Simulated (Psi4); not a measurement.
**wB97X-V/cc-pVTZ run of SiCl2 (SMILES Cl[Si]Cl)**

Aim: the vertical singlet–triplet gap of SiCl2 at wB97X-V/cc-pVTZ, from 2 runs. 

The calculation is run with Psi4 1.11.

3 further runs of the same task are left out: 3 set aside as unsound or not needed.

## Step 1: The molecule

The species is SiCl2 (3 atoms), meant as a singlet with charge 0. As SMILES, `Cl[Si]Cl`. The shape is that of a PBE0-D4/def2-TZVP optimisation.

Bond lengths: Cl1–Si2 2.077 Å, Si2–Cl3 2.077 Å. Angles: Cl1–Si2–Cl3 101.3°.

## Step 2: A single-point energy at wB97X-V/cc-pVTZ

Contents of calc.py:

```python
import psi4

psi4.set_memory('1600 MB')
psi4.set_num_threads(1)
psi4.core.set_output_file('psi4.out', False)

m = psi4.geometry("""
Cl     0.293800     1.603800     0.338000
Si    -0.770100    -0.010400    -0.422000
Cl     0.476300    -1.593400     0.084000
symmetry c1
""")

psi4.set_options(dict(puream=True, e_convergence=1e-09, d_convergence=1e-08, scf_type='pk', dft_radial_points=99, dft_spherical_points=590))

e = psi4.energy('wb97x-v/cc-pVTZ')
print(f'wb97x-v/cc-pVTZ energy: {e:.10f} Eh')
```

Launch:

```
python calc.py
```

psi4.out:

```text
[...]
  Running in c1 symmetry.
[...]
  Nuclear repulsion =  168.862006344462941
[...]
  Multiplicity = 1
[...]
  Nalpha       = 24
  Nbeta        = 24
[...]
    Number of basis functions: 102
[...]
   @RKS iter   1: -1209.79528691917153   -3.65244e-01   2.80199e-03 ADIIS/DIIS
[...]
   @RKS iter  11: -1209.82406849862309   -3.41061e-12   2.58656e-09 DIIS
[...]
    Orbital Energies [Eh]
    ---------------------
    Doubly Occupied:
       1A   -101.555378     2A   -101.555366     3A    -66.246197
       4A     -9.573270     5A     -9.573256     6A     -7.325498
       7A     -7.325485     8A     -7.322716     9A     -7.322702
      10A     -7.320899    11A     -7.320885    12A     -5.472683
      13A     -3.825563    14A     -3.822091    15A     -3.818425
      16A     -0.982915    17A     -0.953789    18A     -0.627914
      19A     -0.515697    20A     -0.485035    21A     -0.478243
      22A     -0.444626    23A     -0.427736    24A     -0.366616
[...]
  @RKS Final Energy: -1209.82406849862309
   => Energetics <=
    Nuclear Repulsion Energy =            168.8620063444629409
    One-Electron Energy =               -2008.2388306066270616
    Two-Electron Energy =                 687.7443283608445199
    DFT Exchange-Correlation Energy =     -58.3911649405355604
    Empirical Dispersion Energy =           0.0000000000000000
    VV10 Nonlocal Energy =                  0.1995923432321133
    Total Energy =                      -1209.8240684986230917
[...]
 Multipole Moments:
 ------------------------------------------------------------------------------------
     Multipole            Electronic (a.u.)      Nuclear  (a.u.)        Total (a.u.)
 ------------------------------------------------------------------------------------
 L = 1.  Multiply by 2.5417464519 to convert [e a0] to [Debye]
 Dipole X            :          0.3393168           -0.7095860           -0.3702692
 Dipole Y            :          0.0042021           -0.0084433           -0.0042412
 Dipole Z            :          0.0000000           -0.0000000            0.0000000
 Magnitude           :                                                    0.3702935
[...]
```

On the terminal:

```text
Memory set to   1.490 GiB by Python driver.
  Threads set to 1 by Python driver.
wb97x-v/cc-pVTZ energy: -1209.8240684986 Eh
```

It took 43 s on 1 thread of Intel Xeon 6975P-C (Granite Rapids), shared host; peak memory 0.93 GiB.

## Step 3: The triplet

Contents of calc.dat:

```
memory 1.6 GB

molecule {
  0 3
  Cl     0.55520154     3.03074276     0.63872743
  Si    -1.45527809    -0.01965315    -0.79746442
  Cl     0.90007655    -3.01108961     0.15873699
  units bohr
  symmetry c1
}

set globals {
  reference uks
  puream true
  e_convergence 1e-09
  d_convergence 1e-08
  scf_type pk
  dft_radial_points 99
  dft_spherical_points 590
  maxiter 200
}

e = energy('wb97x-v/cc-pVTZ')
```

Launch:

```
psi4 calc.dat calc.out -n 1
```

calc.out:

```text
[...]
  Running in c1 symmetry.
[...]
  Nuclear repulsion =  168.862006363829693
[...]
  Multiplicity = 3
[...]
  Nalpha       = 25
  Nbeta        = 23
[...]
    Number of basis functions: 102
[...]
   @UKS iter   1: -1209.69904818424425   -2.69005e-01   2.71487e-03 DIIS/ADIIS
[...]
   @UKS iter  12: -1209.73203265847224   -1.84173e-11   7.93428e-09 DIIS
[...]
   @S^2 Observed:                2.004051015E+00
[...]
    Orbital Energies [Eh]
    ---------------------
    Alpha Occupied:
       1A   -101.565610     2A   -101.565602     3A    -66.249740
       4A     -9.582104     5A     -9.582096     6A     -7.337439
       7A     -7.337431     8A     -7.329964     9A     -7.329956
      10A     -7.329841    11A     -7.329832    12A     -5.478798
      13A     -3.831045    14A     -3.829274    15A     -3.828859
      16A     -0.990223    17A     -0.962110    18A     -0.649844
      19A     -0.525928    20A     -0.496068    21A     -0.488712
      22A     -0.453796    23A     -0.433228    24A     -0.412960
      25A     -0.278705
    Alpha Virtual:
[...]
  @UKS Final Energy: -1209.73203265847224
   => Energetics <=
    Nuclear Repulsion Energy =            168.8620063638296926
    One-Electron Energy =               -2007.8961618190846821
    Two-Electron Energy =                 687.4866736637252416
    DFT Exchange-Correlation Energy =     -58.3839165349772387
    Empirical Dispersion Energy =           0.0000000000000000
    VV10 Nonlocal Energy =                  0.1993656680348146
    Total Energy =                      -1209.7320326584722352
[...]
 Multipole Moments:
 ------------------------------------------------------------------------------------
     Multipole            Electronic (a.u.)      Nuclear  (a.u.)        Total (a.u.)
 ------------------------------------------------------------------------------------
 L = 1.  Multiply by 2.5417464519 to convert [e a0] to [Debye]
 Dipole X            :          0.1636708           -0.7095860           -0.5459152
 Dipole Y            :          0.0020557           -0.0084433           -0.0063875
 Dipole Z            :         -0.0000000            0.0000000           -0.0000000
 Magnitude           :                                                    0.5459526
[...]
```

Wall time 52 s (1 thread of Intel Xeon 6975P-C (Granite Rapids), shared host); peak memory 0.93 GiB.

## Step 4: Results

At wB97X-V/cc-pVTZ:

| quantity | value |
| --- | --- |
| singlet: total energy | -1209.82407 Eh |
| singlet: dipole moment | 0.94 D |
| singlet: HOMO energy | -9.98 eV |
| singlet: LUMO energy | -0.78 eV |
| singlet: HOMO–LUMO gap | 9.20 eV |
| triplet: total energy | -1209.73203 Eh |
| triplet: dipole moment | 1.39 D |
| triplet: HOMO energy (highest over α and β) | -7.58 eV |
| triplet: LUMO energy (lowest over α and β) | -3.39 eV |
| triplet: ⟨S²⟩ | 2.004 |
| vertical energy of the triplet above the singlet | 2.504 eV |

At this shape the triplet lies 2.50 eV (242 kJ/mol) above the singlet.
